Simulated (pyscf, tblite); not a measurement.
# Routes from H₂N–SiH₂–Cl (SMILES N[SiH2]Cl)

Candidate steps break at most two bonds and form at most two. Each was searched with GFN2-xTB (tblite) first. Optimised with ωB97X-D3(BJ)/def2-SVP in PySCF. Energies: ωB97M-D3(BJ)/def2-TZVP, eV, from the reactant's lowest minimum found, singlet surface; ΔG‡ with ideal gas, 1 atm, RRHO with modes under 100 cm⁻¹ raised to 100, one conformer, R ln 2 for chiral ones without a mode under 150 cm⁻¹.

```
products                              type   ΔE‡     ΔE  ΔG‡ 298 K  ΔG‡ 900 K  ν‡ (cm⁻¹)
-------------------------  ---------------  ----  -----  ---------  ---------  ---------
:HSi–Cl [singlet] + NH₃    1,1-elimination  3.24  +2.62       3.14       3.14      1627i
H₂N–Si:–Cl [singlet] + H₂  1,1-elimination  3.25  +1.41       3.13       3.12      1383i
HN=SiH–Cl + H₂                 elimination  3.53  +2.56       3.33       3.31      1186i
```

Row 1: On the product side the descent ends in an adduct with a N–Si contact, 1.28 eV under the separated species and 1.80 eV under the saddle at ωB97X-D3(BJ)/def2-TZVP. 

Candidates for which no direct saddle was found, with how the search ended (this doesn't prove that none exists):
- H₂N–SiH: + HCl: search ended on a saddle between other species
- HN=SiH₂ + HCl: saddle search did not converge

Plain bond fissions and candidates not yet searched are not listed, and one of them may be faster. Each barrier is that of the saddle found; lower ones may exist.
